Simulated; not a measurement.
Born–Oppenheimer molecular dynamics of C2H4N (7 atoms, charge 1, multiplicity 1). It starts from a relaxed structure.

Computed with RKS B3LYP-D4/def2-SVP.

* ensemble: NVT, Nosé–Hoover chain
* time step: 0.5 fs
* steps asked: 150
* set temperature: 300 K
* thermostat: time constant 100 fs, chain length 3
* temperature schedule: 37 steps to 300 K, then 113 steps to 75 K
* seed: 373104

First frame:

```xyz
7
Properties=species:S:1:pos:R:3
C -0.555 0.630 -0.411
C 0.299 -0.339 0.221
N 0.980 -1.113 0.727
H -0.113 1.634 -0.291
H -1.551 0.600 0.064
H -0.645 0.387 -1.484
H 1.585 -1.800 1.174
```

(1) What does the run give?

(2) What happens to the structure?

(3) How do temperature and energy run in time?

Answers

(1) The run went to its last step.

- steps done: 150
- time covered: 75 fs
- mean temperature over the second half: 147 K
- spread of the potential energy over the second half: 6.4 meV per atom
- mean potential energy of the second half above the start: 16.3 meV per atom

The conserved energy stayed within 0.12 meV per atom of its start (net change 0.11 meV per atom), so the integration is sound. The schedule's set-point averaged 150 K over the second half and the system 147 K. A run of 0.075 ps of so small a system gives no equilibrium averages. Limits of this set-up: the dipole of an ion depends on the origin.

(2) The same pairs are bonded in the first frame and the last. Pairs count as bonded within 1.25 times the sum of covalent radii (0.12 Å more for H–H). The details hang on the random start.

(3) 
```csv
time (fs),T (K),potential energy less start (eV),conserved less start (meV/atom)
0.0,300,0.000,0.00
3.5,184,0.076,0.08
7.0,56,0.159,0.11
10.5,91,0.136,0.06
14.0,171,0.084,0.06
17.5,195,0.069,0.06
21.0,151,0.099,0.06
24.5,83,0.144,0.12
28.0,160,0.094,0.06
31.5,244,0.041,0.03
35.0,192,0.077,0.09
38.5,72,0.156,0.09
42.0,49,0.171,0.08
45.5,171,0.093,0.08
49.0,292,0.017,0.03
52.5,211,0.072,0.09
56.0,95,0.148,0.10
59.5,111,0.138,0.05
63.0,167,0.104,0.07
66.5,195,0.088,0.08
70.0,147,0.120,0.08
73.5,94,0.155,0.09
```

Run time: 2.6 min on 1 CPU thread of a shared host.
